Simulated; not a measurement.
## Wurtzite GaN: surface energy of the (11-20) face (lowest termination tried) by level of theory

No measured value is used here.

| level (code) | value (J/m²) |
|---|---|
| PBE | ? |
| PBEsol | 1.87 |
| r²SCAN | 1.96 |

Task: Fill in the missing entries.

Result: 
- PBE, value (J/m²): 1.63

Computed faces are unreconstructed. Each level is taken at its own relaxed cell. The program's density-functional and Hartree–Fock values are scalar-relativistic unless marked +SOC, with PAW data made under PBE.
